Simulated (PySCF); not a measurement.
Gas-phase reaction: Si₂H₆ + CH₃COOH = 2 CH₃SiH + 2 OH

Method: PySCF energies plus ideal-gas RRHO corrections (1 bar). † marks an energy on the PBE0/def2-TZVP geometry and frequencies; other levels use their own. MP2 and CCSD(T) freeze the core. 6-31G* has spherical d functions here. Open shells (unrestricted): OH (multiplicity 2, electronic degeneracy 4); the rest are closed-shell singlets. Spin-orbit splitting is ignored; it lowers the true energy and changes the entropy of OH. CH₃SiH: computed as isolated molecules; such fragments, hydroxides, amides, oligomers or adducts are transient or little studied in the gas. MP2 isn't extrapolated to the basis-set limit; its ΔH°(298 K) is 910.2 kJ in def2-SVP and 897.7 kJ in def2-TZVPP. CCSD(T) isn't extrapolated to the basis-set limit; its ΔH°(298 K) is 848.1 kJ in def2-SVP and 832.8 kJ in def2-TZVPP. The harmonic model lacks anharmonicity and excited electronic states, which grow with temperature; levels with a mode under 35 cm⁻¹ are left out. Internal rotation in Si₂H₆, CH₃COOH, CH₃SiH is treated as a harmonic vibration of one conformer, which makes the entropy rough.

```json
[
 {"level": "CCSD(T)/def2-SVP†", "ΔE electronic, kJ": "862", "ΔH°(298 K), kJ": "848", "ΔS°(298 K), J/K": "328", "ΔG°(2000 K), kJ": "198"},
 {"level": "CCSD(T)/def2-TZVPP†", "ΔE electronic, kJ": "847", "ΔH°(298 K), kJ": "833", "ΔS°(298 K), J/K": "328", "ΔG°(2000 K), kJ": "183"},
 {"level": "HF/6-31G*", "ΔE electronic, kJ": "679", "ΔH°(298 K), kJ": "662", "ΔS°(298 K), J/K": "328", "ΔG°(2000 K), kJ": "7"},
 {"level": "MP2/def2-SVP†", "ΔE electronic, kJ": "924", "ΔH°(298 K), kJ": "910", "ΔS°(298 K), J/K": "328", "ΔG°(2000 K), kJ": "260"},
 {"level": "MP2/def2-TZVPP†", "ΔE electronic, kJ": "912", "ΔH°(298 K), kJ": "898", "ΔS°(298 K), J/K": "328", "ΔG°(2000 K), kJ": "248"},
 {"level": "PBE/def2-SVP", "ΔE electronic, kJ": "955", "ΔH°(298 K), kJ": "942", "ΔS°(298 K), J/K": "331", "ΔG°(2000 K), kJ": "289"},
 {"level": "PBE0/def2-QZVP†", "ΔE electronic, kJ": "869", "ΔH°(298 K), kJ": "855", "ΔS°(298 K), J/K": "328", "ΔG°(2000 K), kJ": "205"},
 {"level": "PBE0/def2-SVP†", "ΔE electronic, kJ": "917", "ΔH°(298 K), kJ": "903", "ΔS°(298 K), J/K": "328", "ΔG°(2000 K), kJ": "253"},
 {"level": "r2SCAN/def2-TZVP†", "ΔE electronic, kJ": "896", "ΔH°(298 K), kJ": "882", "ΔS°(298 K), J/K": "328", "ΔG°(2000 K), kJ": "233"},
 {"level": "LDA/def2-TZVP†", "ΔE electronic, kJ": "1053", "ΔH°(298 K), kJ": "1039", "ΔS°(298 K), J/K": "328", "ΔG°(2000 K), kJ": "389"},
 {"level": "ωB97M-V/def2-TZVP†", "ΔE electronic, kJ": "860", "ΔH°(298 K), kJ": "846", "ΔS°(298 K), J/K": "328", "ΔG°(2000 K), kJ": "197"}
]
```
ΔH° is lowest at HF/6-31G* and highest at LDA/def2-TZVP†. No reference value is set beside these.
